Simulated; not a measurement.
## Nb4Pd: from a trial structure to a relaxed crystal

All numbers below come from DFT PBE, scalar-relativistic, plane waves, PAW. Cutoff 420 eV, Γ-centred k mesh, Gaussian smearing, no spin polarisation in the final step.

The start puts Nb4Pd on the sites of a reported SiF4 cell (I-43m, No. 217), with Pd in place of Si, Nb in place of F, at a guessed volume.

```
Nb Pd
1.0
    -2.94295    2.94295    2.94295
     2.94295   -2.94295    2.94295
     2.94295    2.94295   -2.94295
Nb Pd
4 1
Cartesian
  1.0124 1.0124 1.0124
  -1.9306 1.9306 1.9306
  1.9306 1.9306 -1.9306
  1.9306 -1.9306 1.9306
  0.0000 0.0000 0.0000
```

Cell and atoms relax at zero pressure; the relaxation can't lower the symmetry of the start. After a coarse first stage the cell is made exact in the group found at 0.06 Å.

The zero of energy is the elements' standard structures at the same level; no fitted shifts are applied.

**Question.** What does it relax into?

**Answer.** It ends in Im-3m (No. 229). Conventional cell: a = 5.978 Å. Nb is coordinated by 2 Pd at 2.59 Å and 6 Nb at 2.99 Å; around Pd lie 8 Nb at 2.59 Å.

```
Nb Pd
1.0
    -2.98917    2.98917    2.98917
     2.98917   -2.98917    2.98917
     2.98917    2.98917   -2.98917
Nb Pd
4 1
Direct
  0.50000 0.50000 0.50000
  0.50000 0.00000 0.00000
  0.00000 0.00000 0.50000
  0.00000 0.50000 0.00000
  0.00000 0.00000 0.00000
```

**Question.** What are its volume, energy, density and gap?

**Answer.** The volume per atom is 21.37 Å³. The density is 7.43 g/cm³. The energy over the elements is 0.97 eV/atom and the gap on the 10×10×10 mesh is 0 eV (a metal).

The final run used a 10×10×10 mesh on its 5-atom cell and 0.10 eV smearing. The k mesh leaves about 4 meV/atom of noise in metals. Symmetry constrained the relaxation, so the result can be a saddle point. The steps took of the order of 70 core-seconds in all.

Cost: 3 runs of about 1.1 core-minutes in all, on Arm Neoverse V2 (shared hosts).